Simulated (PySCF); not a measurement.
Isomers of C4H5Cl, mass 88.008 u with the commonest isotopes. The calculation used PBE0-D3(BJ)/def2-SVP geometry optimisation, gas phase (PySCF). One conformer each, none proved a minimum here; rigid rotors.

Question: Order these by dipole moment, smallest first.
A. `Cl[C@H]1[C@H]2C[C@@H]12`
B. `CC#CCCl` (1-chloro-2-butyne)
C. `[CH2:1]=[CH:2]/[CH:3]=[CH:4]\[Cl:5]` with C1–C2–C3–C4 180°
D. `ClC=C1CC1`

Answer: C (1.26 D), D (1.80 D), B (2.23 D), A (2.74 D).

Question: Order these by rotational constant C, largest first.
A. `[Cl:1][CH2:2][C:3]1=[CH:4][CH2:5]1` with Cl1–C2–C3–C4 0°
B. 1-chloro-2-butyne (`CC#CCCl`)
C. `[CH2:1]=[CH:2]/[CH:3]=[CH:4]\[Cl:5]` with C1–C2–C3–C4 180°
D. `Cl[C@H]1[C@H]2C[C@@H]12`

Answer: D (2716 MHz), A (1836 MHz), C (1684 MHz), B (1374 MHz).

Question: Order these by out-of-plane moment Σ m c² = (Ia + Ib − Ic)/2, largest first.
A. `[CH2:1]=[CH:2]/[CH:3]=[CH:4]\[Cl:5]` with C1–C2–C3–C4 180°
B. `Cl[C@H]1[C@H]2C[C@@H]12`
C. 1-chloro-2-butyne (`CC#CCCl`)

Answer: B (17.76 u·Å²), C (3.20 u·Å²), A (0.00 u·Å²).

```json
{"SMILES": "C=C/C=C\\Cl", "point group": "Cs", "Ia (u·Å²)": "39.70", "Ib (u·Å²)": "260.39", "Ic (u·Å²)": "300.10", "κ": "-0.95", "μa (D)": "0.89", "μb (D)": "0.88", "μc (D)": "0.00"}
{"SMILES": "CC#CCCl", "point group": "–", "Ia (u·Å²)": "30.92", "Ib (u·Å²)": "343.23", "Ic (u·Å²)": "367.75", "κ": "-0.99", "μa (D)": "1.95", "μb (D)": "1.07", "μc (D)": "0.01"}
{"SMILES": "ClCC1=CC1", "point group": "Cs", "Ia (u·Å²)": "35.99", "Ib (u·Å²)": "245.80", "Ic (u·Å²)": "275.21", "κ": "-0.96", "μa (D)": "0.92", "μb (D)": "0.87", "μc (D)": "0.01"}
{"SMILES": "Cl[C@H]1[C@H]2C[C@@H]12", "point group": "Cs", "Ia (u·Å²)": "48.42", "Ib (u·Å²)": "173.17", "Ic (u·Å²)": "186.06", "κ": "-0.95", "μa (D)": "2.49", "μb (D)": "1.13", "μc (D)": "0.00"}
{"SMILES": "ClC=C1CC1", "point group": "Cs", "Ia (u·Å²)": "35.21", "Ib (u·Å²)": "246.93", "Ic (u·Å²)": "275.31", "κ": "-0.97", "μa (D)": "1.75", "μb (D)": "0.43", "μc (D)": "0.00"}
```

Time and hardware: 5 timed runs behind this (PBE0-D3(BJ)/def2-SVP geometry optimisation; inputs of 10 atoms) took 8.5 to 30 s of wall time each (median 14 s), on one thread of Arm Neoverse V1 (where recorded). Some hosts were shared, so the times are rough.
